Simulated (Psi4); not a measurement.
C₃H₂N, charge -1, singlet, at a GFN2-xTB geometry (a gas-phase anion, which may not be bound at this level). Base run: MP2/6-31G run with Psi4.

The Psi4 input:
```
memory 2 GB

molecule {
-1 1
C    -0.12059477   -1.69585943    0.00866156
C     0.47895936   -0.51486817    0.00668191
C    -0.03651961    0.73711114   -0.00446379
H    -1.21576023   -1.89347303    0.00117367
H     0.46167312   -2.62351069    0.01849443
N    -0.16814039    1.90838321   -0.01213517
}

set {
  basis 6-31g
}

energy('mp2')
print_variables()
```

Variants of this job, named by their change:

| change | ΔE vs base (kcal/mol) | SCF-reference <S^2> | SCF cycles | outcome |
|---|---|---|---|---|
| base | 0.000 | 0.000 | 13 | converged |
| charge = 0; multiplicity = 4 | 119.9 | 4.121 | 18 | converged |
| charge = 1; multiplicity = 1 | 251.7 | 0.000 | 15 | converged |
| reference = unrestricted | 0.000 | 0.000 | 13 | converged |
| charge = 0; multiplicity = 2 | - | - | - | not converged |
| charge = -1; multiplicity = 5 | ___ | ___ | 19 | converged |
| charge = -1; multiplicity = 3 | ___ | ___ | 21 | converged |
| charge = -2; multiplicity = 2 | 201.8 | 0.797 | 21 | converged |

What belongs in the gaps?


- charge = -1; multiplicity = 5, ΔE vs base (kcal/mol): 207.6
- charge = -1; multiplicity = 5, SCF-reference <S^2>: 6.137
- charge = -1; multiplicity = 3, ΔE vs base (kcal/mol): 65.8
- charge = -1; multiplicity = 3, SCF-reference <S^2>: 2.205

Open shells are given as the SCF converged; they aren't shown to be the lowest states, and a large step between rows can be another state.

All states are at the same geometry, so the differences are vertical. Another spin state of an ion may lie lower. Anions depend strongly on diffuse functions, and one that lies above the neutral species isn't bound at this level. A row whose <S^2> is well above S(S+1) is a mixture of spin states.
